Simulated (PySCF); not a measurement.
Isomers C₃H₄F₂:

A. SMILES F[C@@H]1C[C@H]1F
B. `F/C=C(\C)F`
C. `FC1(F)CC1`

Spectrum 1. 1H NMR (300 MHz, computed): δ 1.16 (m, 4H). 13C{1H} NMR (computed): δ 113.0 (C, t, J = 348.0 Hz), 12.2 (CH2, t, J = 9.8 Hz).

Spectrum 2. 1H NMR (300 MHz, computed): δ 7.28 (ddq, J = 85.1, 2.8, 2.0 Hz, 1H), 2.04 (ddd, J = 17.0, 7.2, 2.0 Hz, 3H). 13C{1H} NMR (computed): δ 160.5 (C, dd, J = 313.4, 34.7 Hz), 146.8 (CH, dd, J = 318.0, 63.0 Hz), 13.4 (CH3, d, J = 23.5 Hz).

Spectrum 3. 1H NMR (300 MHz, computed): δ 4.46 (m, 2H), 1.13 (m, 2H). 13C{1H} NMR (computed): δ 70.8 (CH, m), 15.9 (CH2, t, J = 10.8 Hz).

All values are calculated (PySCF 2.14): PBE0-D3(BJ)/def2-SVP structure, NMR shieldings at PBE0/pcSseg-1/GIAO, couplings computed with B3LYP/pcJ-1. One computed conformer, relativity neglected, equivalent nuclei averaged, gas phase.

Chemical shifts δ = σref − σ; 1H (σref 31.27), 13C (σref 184.41) against TMS, all at this level. Multiplet labels drop J under 1 Hz and among equivalent protons, and merge close values. Unscaled 3J(H,H) run several per cent high. One-bond C–F couplings are unscaled and too large by tens of Hz. Shifts are as computed. Against solution values, carbons near 30 ppm lie about +2 ppm off and those near 130 ppm about +5 ppm. Of 1211 compounds with measured shifts, 218 miss one by over three times the rms of a fit or turn the order of signals round; such compounds aren't used in these exercises.

Task: Match each spectrum to its structure.

Result: 1–C, 2–B, 3–A.

- Spectrum 1 (C): 2 13C signals; δC 113.0 is a three-membered-ring carbon; δC 12.2 is a three-membered-ring carbon.
- Spectrum 2 (B): 3 13C signals; δC 160.5 is a fully substituted alkene carbon; δC 146.8 is an alkene CH.
- Spectrum 3 (A): 2 13C signals; δC 70.8 is a three-membered-ring carbon; δC 15.9 is a three-membered-ring carbon.

Wall times with 9 atoms in the input: PBE0/pcSseg-1 NMR shielding (3 runs), 5 to 7.5 s each; B3LYP/pcJ-1 indirect spin-spin coupling (3 runs), 18 to 24 s each. They ran on one thread (processor not recorded). Each time covers all that its run computed.
